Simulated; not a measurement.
Species: C2H9Si2, charge 0, multiplicity 2. It need not be the lowest isomer of its formula. SMILES: [CH2][SiH2]C[SiH3]
Structure (B3LYP-D3(BJ)/def2-TZVP minimum search):
```
C
H 1 1.0942
H 1 1.0942 2 106.81
Si 1 1.8768 2 108.84 3 -117.36
H 4 1.4826 1 110.28 2 -62.11
H 4 1.4826 5 108.43 1 120.84
H 4 1.4836 5 108.38 6 117.45
Si 1 1.8842 2 108.62 3 116.99
H 8 1.4841 1 108.51 2 -178.89
H 8 1.4841 9 108.79 1 117.87
C 8 1.8435 9 109.42 10 119.49
H 11 1.0845 8 122.76 9 31.77
H 11 1.0845 12 114.42 8 -177.55
```
Charge 0, spin multiplicity 2.


Property: enthalpy of formation at 298 K (from the atomisation energy, B3LYP-D3(BJ)/def2-TZVP harmonic zero-point and thermal terms from the program, and the atoms' enthalpies of formation in the G2/97 table, which holds older values for B and Si; no spin-orbit terms, and no core term in the frozen-core levels), in eV. Cores are frozen in the correlated levels unless marked. UHF or UKS for open shells. Spin-orbit coupling is left out. Non-relativistic. The coupled-cluster limit lacks core correlation, which all-electron functionals hold. Basis-set limits of correlation are two-point, X^-3; Hartree-Fock from the larger set. [CCSD(T)-MP2]/basis is that difference in the basis named.

```tsv
level	program	enthalpy of formation at 298 K (eV)	minus last row
B3LYP-D4/def2-TZVPD	unnamed code + dftd4	1.46	0.02
BHLYP-D4/def2-TZVPD	unnamed code + dftd4	1.95	0.51
LC-wPBE-D3(BJ)/def2-TZVPD	unnamed code + dftd3	1.50	0.06
MP2/aug-cc-pV(T+d)Z	unnamed code	2.44	1.00
SCS-MP2/STO-3G	unnamed code	-4.15	-5.59
SCS-MP2/cc-pV(T+d)Z	unnamed code	2.36	0.92
CCSD(T)/cc-pV(Q+d)Z	unnamed code	1.86	0.42
RI-MP2/CBS(aug-cc-pV(T+d)Z,aug-cc-pV(Q+d)Z)+[CCSD(T)-MP2]/aug-cc-pV(T+d)Z	unnamed code	1.42	-0.02
RI-MP2/CBS(cc-pV(T+d)Z,cc-pV(Q+d)Z)+[CCSD(T)-MP2]/cc-pV(T+d)Z	unnamed code	1.44	0.00
CCSD(T)/CBS(cc-pV(T+d)Z,cc-pV(Q+d)Z)	unnamed code	1.44	0.00
```
